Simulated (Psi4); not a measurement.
**OF (SMILES [O]F) at UBP86/def2-TZVP (sweep point 5)**

What is the vertical electron affinity of OF at UBP86/def2-TZVP (sweep point 5)? Input form: a Python script.

The calculation is run with Psi4 1.11.

4 further runs of the same task are left out: 4 set aside as unsound or not needed.

### 1 The system as given

OF: 2 atoms, total charge 0, spin state doublet. SMILES: `[O]F`. Geometry: relaxed at GFN2-xTB.

Bond lengths: O1–F2 1.298 Å.

### 2 A single-point energy at UBP86/def2-TZVP (sweep point 5)

File fo.py:

```python
import psi4

psi4.set_memory(1600000000)
psi4.set_num_threads(1)
psi4.set_output_file('output.dat', False)

geom = psi4.geometry("""
0 2
O      0.000000     0.000000     0.000000
F      0.000000     0.000000     1.298450
symmetry c1
""")

psi4.set_options({
    'reference': 'uks',
    'puream': True,
    'scf_type': 'pk',
    'dft_radial_points': 75,
    'dft_spherical_points': 302,
    'maxiter': 150,
})

e = psi4.energy("bp86/def2-TZVP")
print(f'total energy {e:.8f} hartree = {e * 27.211386:.5f} eV')
```

Started as:

```
$ python fo.py
```

output.dat:

```text
[...]
  Running in c1 symmetry.
[...]
  Nuclear repulsion =   29.343262480834841
[...]
  Multiplicity = 2
[...]
  Nalpha       = 9
  Nbeta        = 8
[...]
    Number of basis functions: 62
[...]
   @UKS iter   1:  -174.90767678944792   -1.66555e-01   6.10142e-03 ADIIS/DIIS
[...]
   @UKS iter   8:  -174.95816828343754   -1.24956e-07   8.17761e-07 DIIS
[...]
   @S^2 Observed:                7.517993827E-01
[...]
    Orbital Energies [Eh]
    ---------------------
    Alpha Occupied:
       1A    -24.394039     2A    -18.914305     3A     -1.264456
       4A     -0.860855     5A     -0.535692     6A     -0.514904
       7A     -0.481464     8A     -0.321462     9A     -0.268169
    Alpha Virtual:
      10A     -0.046842    11A      0.298135    12A      0.356759
      13A      0.360483    14A      0.380655    15A      0.479736
      16A      0.523434    17A      0.533989    18A      0.846557
      19A      1.273504    20A      1.290965    21A      1.291056
      22A      1.303746    23A      1.795221    24A      1.859292
      25A      1.859606    26A      2.165680    27A      2.199922
[...]
  @UKS Final Energy:  -174.95816828343754
   => Energetics <=
    Nuclear Repulsion Energy =             29.3432624808348415
    One-Electron Energy =                -300.4402684966188417
    Two-Electron Energy =                 115.0511593473188725
    DFT Exchange-Correlation Energy =     -18.9123216149724058
    Empirical Dispersion Energy =           0.0000000000000000
    VV10 Nonlocal Energy =                  0.0000000000000000
    Total Energy =                       -174.9581682834375442
[...]
 Multipole Moments:
 ------------------------------------------------------------------------------------
     Multipole            Electronic (a.u.)      Nuclear  (a.u.)        Total (a.u.)
 ------------------------------------------------------------------------------------
 L = 1.  Multiply by 2.5417464519 to convert [e a0] to [Debye]
 Dipole X            :         -0.0000000            0.0000000           -0.0000000
 Dipole Y            :          0.0000000            0.0000000            0.0000000
 Dipole Z            :          0.6989527           -0.5632697            0.1356830
 Magnitude           :                                                    0.1356830
[...]
```

On the terminal:

```text
total energy -174.95816828 hartree = -4760.85425 eV
```

Run time: 2.3 s. Hardware: 1 thread of Intel Xeon Platinum 8488C (Sapphire Rapids), shared host; peak memory 0.3 GiB.

### 3 The singlet anion at the same level

File fo.py:

```python
import psi4

psi4.set_memory(1600000000)
psi4.set_num_threads(1)
psi4.set_output_file('psi4.out', False)

molecule = psi4.geometry("""
-1 1
O      0.000000     0.000000     0.000000
F      0.000000     0.000000     1.298450
symmetry c1
""")

psi4.set_options({
    'basis': 'def2-TZVP',
    'reference': 'rks',
    'puream': True,
    'scf_type': 'pk',
    'dft_radial_points': 75,
    'dft_spherical_points': 302,
})

e_tot, wfn = psi4.energy("bp86", return_wfn=True)
print(f'bp86 energy: {e_tot:.10f} Eh')
for k, v in sorted(psi4.core.scalar_variables().items()):
    print(f'{k:45s} {v:18.10f}')
```

Started as:

```
$ python fo.py
```

psi4.out:

```text
[...]
  Running in c1 symmetry.
[...]
  Nuclear repulsion =   29.343262480834841
[...]
  Multiplicity = 1
[...]
  Nalpha       = 9
  Nbeta        = 9
[...]
    Number of basis functions: 62
[...]
   @RKS iter   1:  -174.79936018418249   -5.82385e-02   1.17693e-02 DIIS/ADIIS
[...]
   @RKS iter   8:  -174.99981786398197   -1.74630e-08   2.71513e-07 DIIS
[...]
    Orbital Energies [Eh]
    ---------------------
    Doubly Occupied:
       1A    -23.979449     2A    -18.417884     3A     -0.854793
       4A     -0.428937     5A     -0.124569     6A     -0.099546
       7A     -0.099546     8A      0.146717     9A      0.146717
[...]
  @RKS Final Energy:  -174.99981786398197
   => Energetics <=
    Nuclear Repulsion Energy =             29.3432624808348415
    One-Electron Energy =                -307.4622169662092119
    Two-Electron Energy =                 122.4105871324387635
    DFT Exchange-Correlation Energy =     -19.2914505110463530
    Empirical Dispersion Energy =           0.0000000000000000
    VV10 Nonlocal Energy =                  0.0000000000000000
    Total Energy =                       -174.9998178639819741
[...]
 Multipole Moments:
 ------------------------------------------------------------------------------------
     Multipole            Electronic (a.u.)      Nuclear  (a.u.)        Total (a.u.)
 ------------------------------------------------------------------------------------
 L = 1.  Multiply by 2.5417464519 to convert [e a0] to [Debye]
 Dipole X            :          0.0000000            0.0000000            0.0000000
 Dipole Y            :          0.0000000            0.0000000            0.0000000
 Dipole Z            :          1.3906534           -0.5632697            0.8273836
 Magnitude           :                                                    0.8273836
[...]
```

The script printed:

```text
bp86 energy: -174.9998178640 Eh
CURRENT ENERGY                                   -174.9998178640
CURRENT REFERENCE ENERGY                         -174.9998178640
DD SOLVATION ENERGY                                 0.0000000000
DFT FUNCTIONAL TOTAL ENERGY                      -174.9998178640
DFT TOTAL ENERGY                                 -174.9998178640
DFT VV10 ENERGY                                     0.0000000000
DFT XC ENERGY                                     -19.2914505110
GRID ELECTRONS ALPHA                                9.0000008391
GRID ELECTRONS BETA                                 9.0000008391
GRID ELECTRONS TOTAL                               18.0000016782
NUCLEAR REPULSION ENERGY                           29.3432624808
ONE-ELECTRON ENERGY                              -307.4622169662
PCM POLARIZATION ENERGY                             0.0000000000
PE ENERGY                                           0.0000000000
SCF ITERATION ENERGY                             -174.9998178640
SCF ITERATIONS                                      8.0000000000
SCF TOTAL ENERGY                                 -174.9998178640
TWO-ELECTRON ENERGY                               122.4105871324
XC GRID RADIAL POINTS                              75.0000000000
XC GRID SPHERICAL POINTS                          302.0000000000
XC GRID TOTAL POINTS                            43315.0000000000
```

It took 2.1 s on 1 thread of Intel Xeon Platinum 8488C (Sapphire Rapids), shared host; peak memory 0.3 GiB.

### 4 What came out

Level: UBP86/def2-TZVP (sweep point 5).

| quantity | value |
| --- | --- |
| doublet OF: total energy | -174.95817 Eh |
| doublet OF: dipole moment | 0.34 D |
| doublet OF: HOMO energy (highest over α and β) | -6.87 eV |
| doublet OF: LUMO energy (lowest over α and β) | -6.29 eV |
| doublet OF: ⟨S²⟩ | 0.752 |
| singlet anion: total energy | -174.99982 Eh |
| singlet anion: HOMO energy | 3.99 eV |
| singlet anion: LUMO energy | 9.69 eV |
| singlet anion: HOMO–LUMO gap (to an unbound level, set by the basis) | 5.70 eV |
| vertical electron affinity (to the singlet anion) | 1.133 eV |

What this shows: At fixed nuclei the extra electron is bound by 1.13 eV (109 kJ/mol). The basis has no diffuse functions, so the error can be as large as this value. The HOMO (singlet anion) lies at positive energy, 3.99 eV, as semi-local functionals often give for anions; only total energies tell whether the electron is bound.
